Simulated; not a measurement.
Consider vertical energies of changing the electron count of C4H6O, SMILES C/C=C/C=O (the DFT code, driven from Python).

`c4h6o_ip.py`
```python
"""Removing and adding an electron on C4H6O at fixed geometry."""

import dft as az
from rdkit import Chem
from rdkit.Chem import AllChem


def energy(molecule, charge=0, unpaired=0):
    calc = (
        molecule.calculation()
        .basis(gaussian="def2-SVPD")
        .functional("r2scan")
    )
    if charge:
        calc = calc.charge(charge)
    if unpaired:
        calc = calc.spin("collinear", total=unpaired)
    report = calc.run().report
    if report["published_state_doubts"]:
        print("  doubts:", report["published_state_doubts"])
    return report["free_energy_ev"]

# a force-field geometry from the SMILES
rd = Chem.AddHs(Chem.MolFromSmiles("C/C=C/C=O"))
AllChem.EmbedMolecule(rd, randomSeed=613)
AllChem.UFFOptimizeMolecule(rd)
system = az.Crystal.molecule()
for atom, xyz in zip(rd.GetAtoms(), rd.GetConformer().GetPositions()):
    system = system.atom(atom.GetSymbol(), xyz.round(5).tolist())

# total-energy differences at one geometry
parent = energy(system, 0, 0)
cation = energy(system, 1, 1)
print(f"E(N)   = {parent:.5f} eV")
print(f"E(N-1) = {cation:.5f} eV  (1 unpaired)")
print(f"vertical ionisation energy {cation - parent:.3f} eV")
anion = energy(system, -1, 1)
print(f"E(N+1) = {anion:.5f} eV  (1 unpaired)")
print(f"vertical electron affinity {parent - anion:.3f} eV" + ("" if anion < parent else " (unbound in this basis)"))
print(f"fundamental gap IP - EA = {cation + anion - 2 * parent:.3f} eV")
```

What does it cost to change the electron count at this fixed geometry?

At this unrelaxed geometry removing an electron costs 9.41 eV and adding one releases 0.19 eV.

What the script printed:

Running `python c4h6o_ip.py` prints:
```text
E(N)   = -6283.80323 eV
E(N-1) = -6274.39306 eV  (1 unpaired)
vertical ionisation energy 9.410 eV
E(N+1) = -6283.99156 eV  (1 unpaired)
vertical electron affinity 0.188 eV
fundamental gap IP - EA = 9.222 eV
```

Caveats:
- These settings explore the input space; basis and method may be short of convergence.
- The geometry is a force-field or estimated start, not a minimum of this method, and the basis set is short of its limit. All parts are taken at fixed geometry, without zero-point energy. At an unrelaxed start these energies can be a whole eV from those at the minimum, and a small affinity can change sign.
- Hardware and time: 34 s on 1 thread of Intel(R) Xeon(R) Processor @ 2.30GHz, on a shared host, peak memory 0.59 GiB.
